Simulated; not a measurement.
Geometry optimisation, RKS CAM-B3LYP/STO-3G.

Input:

```yaml
crystal:
  periodic: [false, false, false]
  atoms:
    - { symbol: "N", position_ang: [-0.0255, -0.0584, -3.1827] }
    - { symbol: H, position_ang: [0.767, 0.4886, -3.5389] }
    - { symbol: H, position_ang: [-0.2567, 0.2616, -2.2055] }
    - { symbol: H, position_ang: [0.2248, -1.0539, -3.168] }
    - { symbol: H, position_ang: [-0.8422, 0.0792, -3.7908] }
    - { symbol: C, position_ang: [-0.6582, 0.9766, 0.1831] }
    - { symbol: C, position_ang: [-0.0564, 0.0053, 0.8626] }
    - { symbol: C, position_ang: [0.11, 0.0484, 2.2987] }
    - { symbol: C, position_ang: [0.6886, -0.9213, 3.0] }
    - { symbol: H, position_ang: [-1.0437, 1.8554, 0.6703] }
    - { symbol: H, position_ang: [-0.8258, 0.9422, -0.8915] }
    - { symbol: H, position_ang: [0.3324, -0.8779, 0.3676] }
    - { symbol: H, position_ang: [-0.2835, 0.926, 2.794] }
    - { symbol: H, position_ang: [1.0886, -1.8068, 2.5312] }
    - { symbol: H, position_ang: [0.7806, -0.8648, 4.0701] }
total_charge: 1
basis:
  gaussian: { orbitals: STO-3G }
hamiltonian:
  xc: cam_b3lyp
relax:
  f_tol: 0.02
  max_steps: 40
scf:
  lower_state_search: "off"
```

Run as:

```bash
$ dft run input.yaml --threads 1 --pin off --max-ram 2048MiB --backend cpu --events-out ev --progress --plain --runs-dir out
```

**Question.** Where does it end, and by what steps?

**Answer.** It converged. Limits of this set-up: minimal basis, the dipole of an ion depends on the origin. After 17 steps the energy has fallen by 0.966 eV; H13 moved furthest, 1.56 Å.

```tsv
step	energy less start (eV)	largest force component (eV/Å)	accepted
0	0.0000	1.547	yes
1	-0.1489	0.378	yes
2	-0.1603	0.322	yes
3	-0.1908	0.439	yes
4	-0.2509	0.561	yes
5	-0.3602	0.852	yes
6	-0.5222	1.112	yes
7	-0.7257	0.694	yes
8	-0.8403	0.653	yes
9	-0.8822	0.874	yes
10	-0.9455	0.298	yes
11	-0.8889	1.060	no
12	-0.9594	0.213	yes
13	-0.9640	0.112	yes
14	-0.9650	0.041	yes
15	-0.9654	0.037	yes
16	-0.9655	0.043	yes
17	-0.9656	0.020	yes
```

```xyz
15
Properties=species:S:1:pos:R:3
N 0.389 0.183 -2.329
H 1.236 0.806 -2.279
H -0.256 0.293 -1.368
H 0.713 -0.812 -2.451
H -0.174 0.456 -3.176
C -1.254 0.619 -0.219
C -0.688 -0.254 0.670
C 0.391 0.091 1.616
C 0.906 -0.819 2.459
H -1.052 1.691 -0.130
H -2.167 0.334 -0.750
H -1.020 -1.306 0.676
H 0.728 1.133 1.631
H 0.564 -1.862 2.464
H 1.684 -0.554 3.186
```

Whether the end is a true minimum wasn't checked by a vibrational analysis.

Time of the run: 47 s on 1 CPU thread of a shared host.
